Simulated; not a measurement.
# Strength of the Si–H bond: SiH3(SiH3) → SiH3(SiH2) + H

Species: SiH3(SiH3) (disilane), singlet; SiH3(SiH2), doublet; H atom, doublet. 

Shapes, held fixed at every level: PBE0-D4/def2-TZVP. Programs: an electronic-structure code. The zero-point and thermal change to 298 K, harmonic and unscaled (PBE0-D4/def2-TZVP), is -18.7 kJ/mol.

| level | kind | ΔH(298 K) (kJ/mol) | less CCSD(T)/CBS estimate | core time (sum over the molecules) |
| --- | --- | --- | --- | --- |
| SPW92/def2-TZVPP | LDA | +389.2 | +14.2 | 4.9 s |
| B3LYP-D4/def2-TZVPP | global hybrid | +367.4 | -7.6 | 15 s |
| PBE0-D4/def2-TZVPP | global hybrid | +353.2 | -21.8 | 12 s |
| wB97X-V/def2-TZVPP | range-separated hybrid | +374.6 | -0.4 | 36 s |
| MP2/def2-TZVPP | perturbation theory | +357.9 | -17.1 | – |
| CCSD(T)/def2-SVP | coupled cluster or CI | +354.9 | -20.1 | 5.1 s |
| CCSD(T)/CBS estimate | coupled cluster or CI | +375.0 | 0.0 | 2.7 min |

The highest level, CCSD(T)/CBS estimate, gives ΔH(298 K) = +375.0 kJ/mol; the levels span +353.2 to +389.2. The column of differences is taken from that level and isn't an error. No measured value is set beside it here. Open shells run unrestricted unless RO is named. The CBS estimate extrapolates MP2 from def2-TZVPP and def2-QZVPP and adds CCSD(T) − MP2 in the triple-zeta set, cores frozen. Core time is wall time times threads, on shared x86 and Arm servers, and rough.

Timing: 20 of the runs behind this (inputs of 7 to 11 atoms) needed 0.6 s to 7 min of wall time each (median 4.3 s), on 2 to 4 threads of Intel Xeon Platinum 8488C (where recorded). Some hosts were shared, and the program was a development build.
